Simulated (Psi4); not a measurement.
# C4H8O (ethyl vinyl ether) at CAM-B3LYP/cc-pVDZ

What is the vertical singlet–triplet gap of C4H8O (ethyl vinyl ether) at CAM-B3LYP/cc-pVDZ? 

The results are computed with Psi4 1.11.

2 further runs of the same task are left out: 2 set aside as unsound or not needed.

## (1) The system as given

C4H8O: 13 atoms, total charge 0, spin state singlet. SMILES: `C=COCC`. The shape is that of a PBE0-D4/def2-TZVP optimisation. This is one conformer, not always the lowest.

Bond lengths: C1–C2 1.330 Å, C2–O3 1.343 Å, O3–C4 1.415 Å, C4–C5 1.506 Å, C1–H6 1.081 Å, C1–H7 1.081 Å, C2–H8 1.085 Å, C4–H9 1.098 Å, C4–H10 1.097 Å, C5–H11 1.091 Å, C5–H12 1.092 Å, C5–H13 1.092 Å. Some angles: C1–C2–O3 128.2°, C2–O3–C4 116.8°, O3–C4–C5 108.2°, C1–C2–H8 121.6°, O3–C2–H8 110.2°, C2–C1–H6 118.6°, C2–C1–H7 123.6°, O3–C4–H9 109.3°, O3–C4–H10 109.3°, C5–C4–H9 111.2°.

## (2) Energy and gradient at CAM-B3LYP/cc-pVDZ

File input.inp:

```
memory 1.6 GB

molecule {
  0 1
  C     -1.483900    -0.016700     1.648800
  C     -0.811000    -1.000500     1.057900
  O      0.079700    -0.912700     0.056400
  C      0.349000     0.382600    -0.445700
  C      1.365300     0.257100    -1.549500
  H     -2.168100    -0.264800     2.447900
  H     -1.385600     1.024600     1.375300
  H     -0.934800    -2.035500     1.359300
  H     -0.583600     0.829500    -0.813200
  H      0.723000     1.016100     0.368600
  H      2.290500    -0.184700    -1.175100
  H      0.984800    -0.372200    -2.356100
  H      1.595100     1.242500    -1.959900
  symmetry c1
  no_reorient
  no_com
}

set puream true
set e_convergence 1e-09
set d_convergence 1e-08
set scf_type pk
set dft_radial_points 99
set dft_spherical_points 590

e_tot, wfn = gradient('cam-b3lyp/cc-pVDZ', return_wfn=True)
oeprop(wfn, 'DIPOLE', 'MULLIKEN_CHARGES', 'MAYER_INDICES', title='CAM-B3LYP')
```

On the command line:

```bash
psi4 -i input.inp -o input.out -n 1
```

input.out (excerpt; [...] marks lines left out):

```text
[...]
  Running in c1 symmetry.
[...]
  Nuclear repulsion =  177.646947595350582
[...]
  Multiplicity = 1
[...]
  Nalpha       = 20
  Nbeta        = 20
[...]
    Number of basis functions: 110
[...]
   @RKS iter   1:  -232.06517761926909   -4.44134e-01   6.21289e-03 DIIS/ADIIS
[...]
   @RKS iter  12:  -232.31669152019009   -7.70228e-12   7.64582e-09 DIIS
[...]
    Orbital Energies [Eh]
    ---------------------
    Doubly Occupied:
       1A    -19.238937     2A    -10.310699     3A    -10.309767
       4A    -10.255372     5A    -10.237180     6A     -1.150819
       7A     -0.864583     8A     -0.813137     9A     -0.722490
      10A     -0.636045    11A     -0.577336    12A     -0.555434
      13A     -0.538877    14A     -0.465948    15A     -0.457331
      16A     -0.455070    17A     -0.432123    18A     -0.395407
      19A     -0.393399    20A     -0.286513
[...]
  @RKS Final Energy:  -232.31669152019009
   => Energetics <=
    Nuclear Repulsion Energy =            177.6469475953505821
    One-Electron Energy =                -665.3736054486722651
    Two-Electron Energy =                 279.4185975588166571
    DFT Exchange-Correlation Energy =     -24.0086312256850434
    Empirical Dispersion Energy =           0.0000000000000000
    VV10 Nonlocal Energy =                  0.0000000000000000
    Total Energy =                       -232.3166915201900622
[...]
  -Total Gradient:
     Atom            X                  Y                   Z
    ------   -----------------  -----------------  -----------------
       1        0.000250482345     0.000017740850    -0.000312809054
       2        0.000208306612    -0.000846295373    -0.000158817239
       3       -0.003303957031     0.002335784553     0.003283539007
       4       -0.000971143950     0.002254503927     0.000844578314
       5        0.001514041972    -0.000605929674    -0.001578100079
       6        0.003901193456     0.001392188669    -0.004513651682
       7       -0.000504074647    -0.005444160769     0.001435271714
       8        0.000460730447     0.005429399081    -0.001342858228
       9        0.004024484548    -0.002342020681     0.001603622255
      10       -0.001598996505    -0.003162659267    -0.003503664509
      11       -0.004575011642     0.002451679712    -0.001927286150
      12        0.001917076380     0.003365154708     0.003931398657
[...]
 Multipole Moments:
 ------------------------------------------------------------------------------------
     Multipole            Electronic (a.u.)      Nuclear  (a.u.)        Total (a.u.)
 ------------------------------------------------------------------------------------
 L = 1.  Multiply by 2.5417464519 to convert [e a0] to [Debye]
 Dipole X            :          4.4994569           -4.3930463            0.1064106
 Dipole Y            :         16.0113209          -15.7057028            0.3056181
 Dipole Z            :         -7.6617066            7.4965435           -0.1651631
 Magnitude           :                                                    0.3633242
[...]
  Mulliken Charges: (a.u.)
   Center  Symbol    Alpha    Beta     Spin     Total
       1     C     3.04596  3.04596  0.00000 -0.09193
       2     C     2.94919  2.94919  0.00000  0.10161
       3     O     4.11924  4.11924  0.00000 -0.23848
       4     C     2.96211  2.96211  0.00000  0.07577
       5     C     3.00417  3.00417  0.00000 -0.00835
       6     H     0.49322  0.49322  0.00000  0.01356
       7     H     0.49423  0.49423  0.00000  0.01153
       8     H     0.49912  0.49912  0.00000  0.00176
       9     H     0.48873  0.48873  0.00000  0.02255
      10     H     0.48872  0.48872  0.00000  0.02256
      11     H     0.48307  0.48307  0.00000  0.03387
[...]
```

Run time: 96 s. Hardware: 1 thread of Intel Xeon Platinum 8375C at 2.90GHz (Ice Lake), shared host; peak memory 0.73 GiB.

## (3) The triplet at the same level

File job.py:

```python
import psi4

psi4.set_memory('1600 MB')
psi4.set_num_threads(1)
psi4.set_output_file('run.log', False)

geom = psi4.geometry("""
0 3
C     -2.80416460    -0.03155843     3.11578043
C     -1.53256789    -1.89067099     1.99914127
O      0.15061117    -1.72475303     0.10658055
C      0.65951442     0.72300922    -0.84225093
C      2.58004308     0.48584859    -2.92813063
H     -4.09711521    -0.50039948     4.62586058
H     -2.61840452     1.93621339     2.59894034
H     -1.76651598    -3.84653753     2.56870472
H     -1.10284417     1.56752782    -1.53672528
H      1.36627199     1.92015072     0.69655305
H      4.32841769    -0.34903242    -2.22061717
H      1.86100229    -0.70335606    -4.45238372
H      3.01430214     2.34798471    -3.70367423
units au
symmetry c1
""")

options = {'basis': 'cc-pVDZ', 'reference': 'uks', 'puream': True, 'e_convergence': 1e-09, 'd_convergence': 1e-08, 'scf_type': 'pk', 'dft_radial_points': 99, 'dft_spherical_points': 590, 'maxiter': 200}
psi4.set_options(options)

e_tot, wfn = psi4.gradient("cam-b3lyp", molecule=geom, return_wfn=True)
psi4.oeprop(wfn, "LOWDIN_CHARGES", "MAYER_INDICES", "WIBERG_LOWDIN_INDICES")
print('gradient / Eh bohr^-1')
print(e_tot.np.round(6))
print(f'energy = {wfn.energy():.10f} Eh')
for k, v in sorted(psi4.core.scalar_variables().items()):
    print(f'{k:45s} {v:18.10f}')
```

On the command line:

```bash
python job.py
```

run.log (excerpt; [...] marks lines left out):

```text
[...]
  Running in c1 symmetry.
[...]
  Nuclear repulsion =  177.646947632675449
[...]
  Multiplicity = 3
[...]
  Nalpha       = 21
  Nbeta        = 19
[...]
    Number of basis functions: 110
[...]
   @UKS iter   1:  -231.86348700698431   -2.42443e-01   6.28468e-03 ADIIS/DIIS
[...]
   @UKS iter  15:  -232.15058255484399   -6.82121e-13   3.53013e-09 DIIS
[...]
   @S^2 Observed:                2.006572832E+00
[...]
  @UKS Final Energy:  -232.15058255484399
   => Energetics <=
    Nuclear Repulsion Energy =            177.6469476326754489
    One-Electron Energy =                -665.1624527360968386
    Two-Electron Energy =                 279.4113562037415477
    DFT Exchange-Correlation Energy =     -24.0464336551641900
    Empirical Dispersion Energy =           0.0000000000000000
    VV10 Nonlocal Energy =                  0.0000000000000000
    Total Energy =                       -232.1505825548440214
[...]
  -Total Gradient:
     Atom            X                  Y                   Z
    ------   -----------------  -----------------  -----------------
       1        0.087823653214    -0.140828198379    -0.075160560326
       2       -0.080228562546     0.161125991248     0.063586228818
       3       -0.007197802654    -0.009398049634     0.009406483389
       4       -0.002357966480    -0.000911933110     0.002852290711
       5        0.001571495122    -0.001498289576    -0.001506184437
       6        0.003839318430    -0.001629659164    -0.004024476774
       7        0.001796321006    -0.005375259935    -0.001130042793
       8       -0.000650274487     0.002818123048     0.000281829597
       9        0.002139380180    -0.002369406340     0.003085662088
      10       -0.002881211241    -0.003108045832    -0.001463094565
      11       -0.004448987854     0.002551618850    -0.002032344134
      12        0.001995182792     0.003458280815     0.003780674978
[...]
```

Standard output:

```text
gradient / Eh bohr^-1
[[ 0.087824 -0.140828 -0.075161]
 [-0.080229  0.161126  0.063586]
 [-0.007198 -0.009398  0.009406]
 [-0.002358 -0.000912  0.002852]
 [ 0.001571 -0.001498 -0.001506]
 [ 0.003839 -0.00163  -0.004024]
 [ 0.001796 -0.005375 -0.00113 ]
 [-0.00065   0.002818  0.000282]
 [ 0.002139 -0.002369  0.003086]
 [-0.002881 -0.003108 -0.001463]
 [-0.004449  0.002552 -0.002032]
 [ 0.001995  0.003458  0.003781]
 [-0.001397 -0.004833  0.002319]]
energy = -232.1505825548 Eh
CURRENT ENERGY                                   -232.1505825548
CURRENT REFERENCE ENERGY                         -232.1505825548
DD SOLVATION ENERGY                                 0.0000000000
DFT FUNCTIONAL TOTAL ENERGY                      -232.1505825548
DFT TOTAL ENERGY                                 -232.1505825548
DFT VV10 ENERGY                                     0.0000000000
DFT XC ENERGY                                     -24.0464336552
GRID ELECTRONS ALPHA                               20.9999990128
GRID ELECTRONS BETA                                18.9999989178
GRID ELECTRONS TOTAL                               39.9999979306
NUCLEAR REPULSION ENERGY                          177.6469476327
ONE-ELECTRON ENERGY                              -665.1624527361
PCM POLARIZATION ENERGY                             0.0000000000
PE ENERGY                                           0.0000000000
SCF ITERATION ENERGY                             -232.1505825548
SCF ITERATIONS                                     15.0000000000
SCF TOTAL ENERGY                                 -232.1505825548
TWO-ELECTRON ENERGY                               279.4113562037
XC GRID RADIAL POINTS                              99.0000000000
XC GRID SPHERICAL POINTS                          590.0000000000
XC GRID TOTAL POINTS                           710362.0000000000
```

Run time: 2.4 min. Hardware: 1 thread of Intel Xeon Platinum 8375C at 2.90GHz (Ice Lake), shared host; peak memory 0.73 GiB.

## (4) What came out

Level: CAM-B3LYP/cc-pVDZ.

| quantity | value |
| --- | --- |
| singlet: total energy | -232.31669 Eh |
| singlet: dipole moment | 0.92 D |
| singlet: HOMO energy | -7.80 eV |
| singlet: LUMO energy | 2.55 eV |
| singlet: HOMO–LUMO gap | 10.34 eV |
| singlet: largest force on an atom | 0.315 eV/Å |
| triplet: total energy | -232.15058 Eh |
| triplet: dipole moment | 1.49 D |
| triplet: HOMO energy (highest over α and β) | -3.33 eV |
| triplet: LUMO energy (lowest over α and β) | -1.98 eV |
| triplet: ⟨S²⟩ | 2.007 |
| triplet: largest force on an atom | 9.816 eV/Å |
| vertical energy of the triplet above the singlet | 4.520 eV |

In words: At this shape the triplet lies 4.52 eV (104 kcal/mol) above the singlet. The largest force (singlet) is 0.32 eV/Å: the shape isn't a stationary point for this species at this level. Mulliken charges (singlet) run from -0.24 on O3 to +0.10 on C2.
